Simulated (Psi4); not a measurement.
# SiN2H5 (SMILES N[SiH]N): UHF/def2-SVPD

What is the vertical electron affinity of SiN2H5 at UHF/def2-SVPD? 

Program for the calculation: Psi4 1.11.

## Step 1: The molecule

SiN2H5 has 8 atoms, charge 0, and is taken as a doublet. SMILES: `N[SiH]N`. The shape is that of a PBE0-D4/def2-TZVP optimisation. This is one conformer, not always the lowest.

Bond lengths: N1–Si2 1.713 Å, Si2–N3 1.720 Å, N1–H4 1.008 Å, N1–H5 1.005 Å, Si2–H6 1.504 Å, N3–H7 1.008 Å, N3–H8 1.008 Å. Angles: N1–Si2–N3 106.1°, N1–Si2–H6 117.2°, N3–Si2–H6 103.6°, Si2–N1–H4 122.2°, Si2–N1–H5 121.8°, Si2–N3–H7 120.2°, Si2–N3–H8 119.6°, H4–N1–H5 112.8°, H7–N3–H8 111.5°.

## Step 2: Energy and forces at UHF/def2-SVPD

input.dat reads:

```
memory 2200 MB

molecule mol {
  0 2
  N     -1.027000     0.622100    -0.768300
  Si     0.527700     0.579900    -0.050700
  N      0.789500    -1.052600     0.425100
  H     -1.817900     0.144500    -0.364600
  H     -1.296600     1.349400    -1.406800
  H      0.716400     1.354100     1.225100
  H      0.730800    -1.794000    -0.255200
  H      1.468900    -1.260500     1.139500
  symmetry c1
  no_reorient
  no_com
}

set {
  basis def2-SVPD
  reference uhf
  puream true
  e_convergence 1e-09
  d_convergence 1e-08
  scf_type pk
  maxiter 100
}

result, w = gradient('scf', return_wfn=True)
oeprop(w, 'MAYER_INDICES', 'QUADRUPOLE', 'WIBERG_LOWDIN_INDICES', title='SCF')
print_variables()
```

Run with:

```bash
$ psi4 -i input.dat -o output.dat -n 1
```

output.dat:

```text
[...]
  Running in c1 symmetry.
[...]
  Nuclear repulsion =  111.028710907775093
[...]
  Multiplicity = 2
[...]
  Nalpha       = 17
  Nbeta        = 16
[...]
    Number of basis functions: 104
[...]
   @UHF iter   1:  -400.44015895357063   -6.19296e-01   5.20418e-03 ADIIS/DIIS
[...]
   @UHF iter  14:  -400.59364242693601   -3.12639e-12   5.22372e-09 DIIS
[...]
   @S^2 Observed:                7.545164346E-01
[...]
  @UHF Final Energy:  -400.59364242693601
   => Energetics <=
    Nuclear Repulsion Energy =            111.0287109077750927
    One-Electron Energy =                -773.1740493094885096
    Two-Electron Energy =                 261.5516959747773740
    Total Energy =                       -400.5936424269360145
  UHF NO Occupations:
  HONO-2 :   15  A 1.9995498
  HONO-1 :   16  A 1.9984694
[...]
  -Total Gradient:
     Atom            X                  Y                   Z
    ------   -----------------  -----------------  -----------------
       1        0.012784970682    -0.004047818813     0.005101559989
       2       -0.003961276131    -0.004540007102    -0.007159654079
       3       -0.008150589476     0.011625737776    -0.000442833463
       4       -0.005944192876    -0.003703302336     0.003521067103
       5       -0.000404718111     0.005364247531    -0.004407744158
       6        0.000482600138     0.000218735375     0.003891482031
       7       -0.000188096692    -0.004590625090    -0.005997025351
       8        0.005381302468    -0.000326967338     0.005493147928
[...]
 Multipole Moments:
 ------------------------------------------------------------------------------------
     Multipole            Electronic (a.u.)      Nuclear  (a.u.)        Total (a.u.)
 ------------------------------------------------------------------------------------
 L = 1.  Multiply by 2.5417464519 to convert [e a0] to [Debye]
 Dipole X            :        -10.6038342           10.4443273           -0.1595069
 Dipole Y            :         -9.5216726            9.2570124           -0.2646602
 Dipole Z            :          5.1464896           -5.2424782           -0.0959887
 Magnitude           :                                                    0.3235758
 L = 2.  Multiply by 1.3450342976 to convert [e a0^2] to [Debye ang]
 Quadrupole XX       :       -103.3896457           85.1188785          -18.2707672
 Quadrupole XY       :         34.1608755          -36.4610382           -2.3001627
[...]
```

Run time: 7.8 s. Hardware: 1 thread of AMD EPYC 7R43 (Zen 3), shared host; peak memory 0.4 GiB.

## Step 3: The singlet anion, same level

calc.in reads:

```
memory 2200 mb

molecule system {
  -1 1
  N     -1.027000     0.622100    -0.768300
  Si     0.527700     0.579900    -0.050700
  N      0.789500    -1.052600     0.425100
  H     -1.817900     0.144500    -0.364600
  H     -1.296600     1.349400    -1.406800
  H      0.716400     1.354100     1.225100
  H      0.730800    -1.794000    -0.255200
  H      1.468900    -1.260500     1.139500
  symmetry c1
}

set puream true
set e_convergence 1e-09
set d_convergence 1e-08
set scf_type pk

energy_value, wavefunction = gradient("hf/def2-SVPD", return_wfn=True)
```

Run with:

```bash
$ psi4 -n 1 calc.in calc.out
```

calc.out:

```text
[...]
  Running in c1 symmetry.
[...]
  Nuclear repulsion =  111.028710907775093
[...]
  Multiplicity = 1
[...]
  Nalpha       = 17
  Nbeta        = 17
[...]
    Number of basis functions: 104
[...]
   @RHF iter   1:  -400.31917441471194   -4.98311e-01   6.00474e-03 DIIS/ADIIS
[...]
   @RHF iter  13:  -400.54217294076591   -2.75691e-11   7.15887e-09 DIIS
[...]
    Orbital Energies [Eh]
    ---------------------
    Doubly Occupied:
       1A    -68.517522     2A    -15.341838     3A    -15.340849
       4A     -5.880776     5A     -3.991915     6A     -3.991130
       7A     -3.989653     8A     -0.938510     9A     -0.912210
      10A     -0.497809    11A     -0.472101    12A     -0.461999
      13A     -0.368605    14A     -0.293993    15A     -0.242154
      16A     -0.208779    17A      0.011498
[...]
  @RHF Final Energy:  -400.54217294076591
   => Energetics <=
    Nuclear Repulsion Energy =            111.0287109077750927
    One-Electron Energy =                -780.2650799487980748
    Two-Electron Energy =                 268.6941961002570451
    Total Energy =                       -400.5421729407659086
[...]
 Multipole Moments:
 ------------------------------------------------------------------------------------
     Multipole            Electronic (a.u.)      Nuclear  (a.u.)        Total (a.u.)
 ------------------------------------------------------------------------------------
 L = 1.  Multiply by 2.5417464519 to convert [e a0] to [Debye]
 Dipole X            :         -0.2194989           -1.0399584           -1.2594573
 Dipole Y            :         -0.4820668           -0.9494806           -1.4315474
 Dipole Z            :         -0.3128840            0.7702429            0.4573589
 Magnitude           :                                                    1.9608003
[...]
  -Total Gradient:
     Atom            X                  Y                   Z
    ------   -----------------  -----------------  -----------------
       1        0.045785775195     0.006587317207    -0.000075157568
       2       -0.068871864746    -0.058038035486     0.047558099337
       3        0.008027150745     0.049628096868    -0.024700620843
       4        0.004217306025    -0.003476091531     0.000537192755
       5       -0.005454255632     0.007482442420    -0.005750384157
       6        0.015466257181     0.007901051851    -0.019249906668
       7       -0.004971685949    -0.008996550819    -0.005228931436
       8        0.005801317182    -0.001088230512     0.006909708581
[...]
```

Wall time 7.2 s (1 thread of AMD EPYC 7R43 (Zen 3), shared host); peak memory 0.4 GiB.

## Step 4: Summary of results

At UHF/def2-SVPD:

| quantity | value |
| --- | --- |
| doublet SiN2H5: total energy | -400.59364 Eh |
| doublet SiN2H5: dipole moment | 0.82 D |
| doublet SiN2H5: HOMO energy (highest over α and β) | -8.06 eV |
| doublet SiN2H5: LUMO energy (lowest over α and β) | 1.92 eV |
| doublet SiN2H5: ⟨S²⟩ | 0.755 |
| doublet SiN2H5: largest force on an atom | 0.738 eV/Å |
| singlet anion: total energy | -400.54217 Eh |
| singlet anion: HOMO energy | 0.31 eV |
| singlet anion: LUMO energy | 6.94 eV |
| singlet anion: HOMO–LUMO gap (to an unbound level, set by the basis) | 6.62 eV |
| singlet anion: largest force on an atom | 5.237 eV/Å |
| vertical electron affinity (to the singlet anion) | -1.401 eV |

What this shows: The anion lies 1.40 eV (32 kcal/mol) above the neutral: the electron isn't bound at this level, and such a value depends on the basis. Hartree–Fock misses the correlation that binds many anions. The largest force (doublet SiN2H5) is 0.74 eV/Å: the shape isn't a stationary point for this species at this level. The HOMO (singlet anion) lies at positive energy, 0.31 eV: the electron is unbound at this level or held by a compact basis; values depend on the basis.
